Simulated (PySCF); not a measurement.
Two structures of C2H3Cl2F, closed shell, reached by relaxing down either side of one saddle point (PBE0-D4/def2-TZVP). Energies are electronic, without zero-point energy. Computed with PySCF 2.14 with density fitting (its default auxiliary sets; JK sets also for MP2 and CCSD(T)) (basis: def2-TZVPP and def2-QZVPP); correlated methods freeze the cores. Extrapolation: Hartree–Fock as exp(−7.88 √X), correlation as X^−2.97. First:

```
8
angstrom
F 0.7289 -0.7357 -1.4176
C 0.5367 0.2229 -0.4787
Cl -0.0999 1.6819 -1.2525
H 1.5097 0.4944 -0.0611
C -0.3602 -0.2826 0.6226
Cl -1.9682 -0.7437 0.0591
H -0.4693 0.4885 1.3837
H 0.1043 -1.1663 1.0620
```

Second:

| atom | x (Å) | y (Å) | z (Å) |
| --- | --- | --- | --- |
| F1 | 1.3818 | -1.8222 | -0.9330 |
| C2 | 0.0438 | 0.9161 | -0.0985 |
| Cl3 | -0.7850 | 1.5433 | -1.4464 |
| H4 | 1.0590 | 1.2731 | 0.0213 |
| C5 | -0.4754 | 0.0677 | 0.7844 |
| Cl6 | -2.0611 | -0.5477 | 0.7248 |
| H7 | 0.1154 | -0.2701 | 1.6266 |
| H8 | 0.7768 | -1.1698 | -0.6695 |

Task: Which bonds change from the first to the second?

Result: C₂H₃Cl₂F (FC(Cl)CCl) → C₂H₂Cl₂ (ClC=CCl) + HF; bonds formed: F1–H8; bonds broken: F1–C2, C5–H8.

Task: Give the saddle point's structure and its height above each. (Judge from chemistry; the value comes from the calculation.)

Result: Computed: 283.7 kJ/mol above the first and 237.1 kJ/mol above the second (CCSD(T) at an estimated basis limit (MP2 extrapolated from triple and quadruple zeta, plus CCSD(T) − MP2 in triple zeta)).
F1  (1.065, -1.244, -0.746)
C2  (0.337, 0.511, -0.370)
Cl3  (-0.322, 1.013, -1.828)
H4  (1.342, 0.861, -0.178)
C5  (-0.422, -0.050, 0.680)
Cl6  (-2.147, -0.170, 0.554)
H7  (-0.071, 0.164, 1.683)
H8  (0.217, -1.085, 0.205)
(Å)

The T1 diagnostic stays at or below 0.019.

For scale, one of the runs: CCSD(T)/def2-TZVPP, 219 basis functions, launched by `OMP_NUM_THREADS=4 python run.py`. Hardware: 4 CPU threads of an Arm Neoverse V2, shared host. Wall time 14 min; peak host memory 4 GiB.
